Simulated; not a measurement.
System: rock-salt NaBr. Method: LC-ωPBE (plane waves, PAW).

From the output:

```
WARN output.stress: scf.exx.energy_threshold = 1e-6 eV is looser than the 2e-8 eV advised for a stress under a hybrid functional (1e-8 eV for each atom of the …
  ...
Crystal: 2 atoms, lattice volume = 52.323 Å³
Basis set: ecut = 460 eV, 1211 PW (Γ), exchange–correlation on 60×60×60 points (8 copies of the dense FFT grid, shifted against one another)
Bands: 12, of which v1, the nominal top of the filled ones, is band 8 counted from 1 (7 counted from 0)
Symmetry: 48 space group operations
Space group: Fm-3m (ITA 225), of the structure as read, at distance tolerance 3.7e-5 Å
k-points: 29 of 512
SCF iter   1: F=—  HF=-4272.757252 eV  |F-HF|=—  |Δ(HF+E_count)|=         —  Δρ=2.31e-4  dr2=1.35e-5
SCF iter   2: F=-4272.757311 eV  HF=-4272.757302 eV  |F-HF|=9.65e-6  |Δ(HF+E_count)|=   4.92e-5  Δρ=9.57e-5  dr2=2.23e-6
Crystal: 2 atoms, lattice volume = 52.323 Å³
Initial density: handed on by an earlier stage of this run
Functional: x = pbe(κ = 0.804, μ = 0.2195149727645171) + 1 (exact − pbe) at long range (ω = 0.7558904498503081 Å⁻¹), c = pbe(β = 0.06672455060314922)
  ...
Crystal: 2 atoms, lattice volume = 52.323 Å³
SCF iter   4: F=—  HF=-4275.236035 eV  |F-HF|=—  |Δ(HF+E_count)|=  4.05e-10  Δρ=8.96e-7  dr2=2.28e-10
SCF iter   5: F=-4275.236035 eV  HF=-4275.236035 eV  |F-HF|=1.64e-11  |Δ(HF+E_count)|=  4.29e-10  Δρ=2.70e-7  dr2=4.00e-11
SCF 3 converged in 5 iterations: F = -4275.236035 eV  dr2 = 4.00e-11
Free energy (F): -4275.236035 eV
Internal energy: -4275.236035 eV  (E = F + TS)
E sigma→0 (E₀):  -4275.236035 eV
Fermi energy:    3.000733 eV
--- Forces (eV/Å), atoms counted from 1 ---
  atom   1  Na    -0.00000000     0.00000000    -0.00000000
  atom   2  Br     0.00000000    -0.00000000     0.00000000
--- Stress (GPa, compression-positive) ---
        0.086849       0.000000       0.000000
        0.000000       0.086849       0.000000
       -0.000000       0.000000       0.086849
  P = ⅓ Tr σ = 0.0868 GPa (0.868 kbar)
```

Problem. Write an input file that could have produced this run (the log leaves some choices open).

Solution. This is not unique; one that fits is 
Input:
```yaml
crystal:
  lattice:
    - [0.0, 2.9686231727, 2.9686231727]
    - [2.9686231727, 0.0, 2.9686231727]
    - [2.9686231727, 2.9686231727, 0.0]
  atoms:
    - { symbol: Na, position: [0.0, 0.0, 0.0] }
    - { symbol: Br, position: [0.5, 0.5, 0.5] }
basis:
  ecutwfc: 460
  ecutrho_ratio: 4
  xc_grid: 2
kpoints:
  mp_grid: { grid: [8, 8, 8] }
hamiltonian:
  xc: lc_wpbe
  dispersion: none
  pseudopotentials: { kind: paw }
scf:
  occupations: { method: fermi_dirac, width: 0.01 }
  convergence: { dr2_threshold: 0.0000000002 }
output:
  forces: true
  stress: true
  eigenvalues: true
```

The PAW data were made under PBE.
